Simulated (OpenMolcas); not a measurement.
# One shape, several levels: SiH (SMILES [SiH])

We compute a comparison of 3 runs (UHF/cc-pVDZ, U-r2SCAN/cc-pVDZ, UPBE/cc-pVDZ) of SiH. 

The calculation is run with OpenMolcas 26.06.

**1. Starting point**

SiH: 2 atoms, total charge 0, spin state doublet. As SMILES, `[SiH]`. The Si1–H2 distance was set to 2.275 Å, away from the relaxed value.

**2. The energy at UHF/cc-pVDZ (run 1)**

mol.inp reads:

```
&GATEWAY
 BasLib = $CurrDir
 Coord
 2
 angstrom
 Si       0.000000       0.000000      -0.758240
 H        0.000000       0.000000       1.516560
 Basis = cc-pVDZ
 Group = NoSym

&SEWARD

&SCF
 UHF
 Spin = 2
 Thresholds = 1e-10 1e-07 1e-07 1e-05
 PrOrbitals = 1 1
```

The basis set cc-pVDZ is read from a file made from the Basis Set Exchange's data (not shown).

Run with:

```console
$ export MOLCAS_MEM=1860
$ pymolcas mol.inp > mol.log
```

Output:

```text
--- Start Module: gateway ---
[...]
--- Stop Module: gateway /rc=_RC_ALL_IS_WELL_ ---
--- Start Module: seward ---
[...]
      Basis functions           23
--- Stop Module: seward /rc=_RC_ALL_IS_WELL_ ---
--- Start Module: scf ---
[...]
       Convergence after  18 Iterations
[...]
::    Total SCF energy                               -289.3698089535
[...]
      Total spin, S                                     0.7006831375
[...]
      Total electronic charge=   15.000000
      Total            charge=   -0.000000
[...]
      Dipole Moment (debye):
      Origin of the operator (angstrom)=    0.0000    0.0000   -0.6791
                   X= -8.0631E-16               Y=  9.8781E-17               Z= -1.1080E+00           Total=  1.1080E+00
      Quadrupole Moment (debye*angstrom):
[...]
--- Stop Module: scf /rc=_RC_ALL_IS_WELL_ ---
[...]
```

It took 1.8 s on 1 thread of Intel Xeon Platinum 8488C (Sapphire Rapids), shared host; peak memory 0.37 GiB.

**3. A single-point energy at U-r2SCAN/cc-pVDZ (run 2)**

mol.inp reads:

```
>>> EXPORT MOLCAS_PRINT=2

&GATEWAY
  BasLib
  $CurrDir
  Coord
  2
  angstrom
  Si       0.000000       0.000000      -0.758240
  H        0.000000       0.000000       1.516560
  Basis
  cc-pVDZ
  Group
  NoSym

&SEWARD
  GridInput
  Grid=UltraFine
  End of Grid

&SCF
  UHF
  Spin
  2
  KSDFT
  2
  1.0 MGGA_X_R2SCAN
  1.0 MGGA_C_R2SCAN
  Thresholds
  1e-10 1e-07 1e-07 1e-05
  PrOrbitals
  1 1
```

The basis set cc-pVDZ is read from a file made from the Basis Set Exchange's data (not shown).

Run with:

```console
$ export MOLCAS_MEM=1860
$ pymolcas mol.inp > mol.log
```

Output:

```text
--- Start Module: gateway ---
[...]
--- Stop Module: gateway /rc=_RC_ALL_IS_WELL_ ---
--- Start Module: seward ---
[...]
      Basis functions           23
--- Stop Module: seward /rc=_RC_ALL_IS_WELL_ ---
--- Start Module: scf ---
[...]
       Convergence after  65 Iterations
[...]
::    Total KS-DFT energy                            -289.8937888554
[...]
      Total spin, S                                     0.5170509107
[...]
      Total electronic charge=   15.000000
      Total            charge=   -0.000000
[...]
      Dipole Moment (debye):
      Origin of the operator (angstrom)=    0.0000    0.0000   -0.6791
                   X=  5.1135E-08               Y= -5.5852E-08               Z= -1.5915E+00           Total=  1.5915E+00
      Quadrupole Moment (debye*angstrom):
[...]
--- Stop Module: scf /rc=_RC_ALL_IS_WELL_ ---
[...]
```

Run time: 19 s. Hardware: 1 thread of Intel Xeon Platinum 8488C (Sapphire Rapids), shared host; peak memory 0.37 GiB.

**4. The energy at UPBE/cc-pVDZ (run 3)**

mol.inp reads:

```
* HSi Kohn-Sham DFT

&GATEWAY
  BasLib=$CurrDir
  Coord
  2
  angstrom
  Si       0.000000       0.000000      -0.758240
  H        0.000000       0.000000       1.516560
  Basis=cc-pVDZ
  Group=NoSym

&SEWARD
  GridInput
  Grid=UltraFine
  End of Grid

&SCF
  UHF
  Spin=2
  KSDFT=PBE
  Thresholds=1e-10 1e-07 1e-07 1e-05
  PrOrbitals=1 1
```

The basis set cc-pVDZ is read from a file made from the Basis Set Exchange's data (not shown).

Run with:

```console
$ export MOLCAS_MEM=1860
$ pymolcas mol.inp > mol.log
```

Output:

```text
--- Start Module: gateway ---
[...]
--- Stop Module: gateway /rc=_RC_ALL_IS_WELL_ ---
--- Start Module: seward ---
[...]
      Basis functions           23
--- Stop Module: seward /rc=_RC_ALL_IS_WELL_ ---
--- Start Module: scf ---
[...]
       Convergence after  14 Iterations
[...]
::    Total KS-DFT energy                            -289.7783115167
[...]
      Total spin, S                                     0.5054018726
[...]
      Total electronic charge=   15.000000
      Total            charge=   -0.000000
[...]
      Dipole Moment (debye):
      Origin of the operator (angstrom)=    0.0000    0.0000   -0.6791
                   X= -9.2297E-16               Y=  9.9190E-17               Z= -1.5726E+00           Total=  1.5726E+00
      Quadrupole Moment (debye*angstrom):
[...]
--- Stop Module: scf /rc=_RC_ALL_IS_WELL_ ---
[...]
```

Wall time 4.2 s (1 thread of Intel Xeon Platinum 8488C (Sapphire Rapids), shared host); peak memory 0.37 GiB.

**5. All runs side by side**

| run | level | integration grid | energy (Eh) | dipole moment (D) | HOMO energy (eV) | LUMO energy (eV) | wall time |
| --- | --- | --- | --- | --- | --- | --- | --- |
| 1 | UHF/cc-pVDZ | – | -289.369809 | 1.11 | -8.42 | -0.18 | 1.8 s |
| 2 | U-r2SCAN/cc-pVDZ | UltraFine | -289.893789 | 1.59 | -5.16 | -4.34 | 19 s |
| 3 | UPBE/cc-pVDZ | UltraFine | -289.778312 | 1.57 | -4.77 | -4.50 | 4.2 s |

**6. What came out**

| quantity | value |
| --- | --- |
| run 3: total energy | -289.77831 Eh |
| run 3: dipole moment | 1.57 D |
| run 3: HOMO energy (highest over α and β) | -4.77 eV |
| run 3: LUMO energy (lowest over α and β) | -4.50 eV |
| run 3: ⟨S²⟩ | 0.761 |

**Reading.** The dipole moment (its size) runs from 1.11 D (UHF/cc-pVDZ) to 1.59 D (U-r2SCAN/cc-pVDZ). Totals of different functionals can't be ranked against each other. Spin contamination of the reference: run 1 ⟨S²⟩ = 1.19. All runs together took 25 s, the longest 19 s.
